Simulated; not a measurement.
# 1,1-elimination

Start structure (AlH3O2, closed shell), relaxed at PBE0-D4/def2-TZVP:

Al1  (-0.128, -0.348, -0.209)
O2  (1.291, 0.256, 0.494)
H3  (-0.200, -1.745, -0.924)
O4  (-1.527, 0.595, -0.138)
H5  (2.123, -0.212, 0.498)
H6  (-1.560, 1.454, 0.280)
(Å)

The step: AlH₃O₂ ([OH][AlH][OH]) → AlHO ([OH][Al]) + H₂O (still joined by a long Al–O bond); bonds formed: O2–H3; bonds broken: Al1–H3; bonds weakened to dative contacts: Al1–O2. Program: an electronic-structure code. Basis: def2-TZVPP and def2-QZVPP. Cores are frozen in the correlated methods. Extrapolation: Hartree–Fock as exp(−7.88 √X), correlation as X^−2.97. Energies below are by CCSD(T) at an estimated basis limit (MP2 extrapolated from triple and quadruple zeta, plus CCSD(T) − MP2 in triple zeta).

(1) What are the electronic barrier and the energy of the step, from the start structure to the end structure? (Judge from chemistry; the value comes from the calculation.)

No T1 diagnostic of these runs exceeds 0.018. The restricted Hartree–Fock reference is unstable towards an unrestricted one at one or more of these structures.

## Answers

(1) Computed: Barrier 3.187 eV; step energy 1.706 eV (uphill); reverse barrier, their difference, 1.481 eV. Barrier and step energy count from the start structure, the reverse barrier from the end structure.

The saddle point: One imaginary mode of 1481i cm⁻¹.
```csv
pair,start (Å),saddle (Å),end (Å)
O2–H3,2.87,1.33,0.96
Al1–O2,1.69,1.84,2.19
Al1–H3,1.57,1.72,2.81
```

Zero-point energy (harmonic, PBE0-D4): ZPE is 0.929 eV at the start and 0.811 eV at the saddle, so the barrier goes from 3.187 to 3.069 eV.

First-order rate constant out of the start structure at 898 K by transition-state theory, with harmonic vibrational free energies alone and no tunnelling: ΔA‡ = 3.001 eV, so k = (kB T/h) exp(−ΔA‡/kB T) ≈ 10^-4 s⁻¹ (an order of magnitude at best: rotation, the number of equivalent paths and anharmonicity are left out).

Labels in which every atom is bracketed show which atoms are joined, not bond orders.

For scale, one of the runs: CCSD(T)/def2-TZVPP, 146 basis functions, launched by `dft run in.yaml --threads 2 --pin off --events-out ev --progress --plain --max-ram 4352MiB`. Time: 16 s of wall clock on 2 CPU threads of an Intel Xeon Platinum 8259CL; the host was shared. Peak host memory: 0.91 GiB.
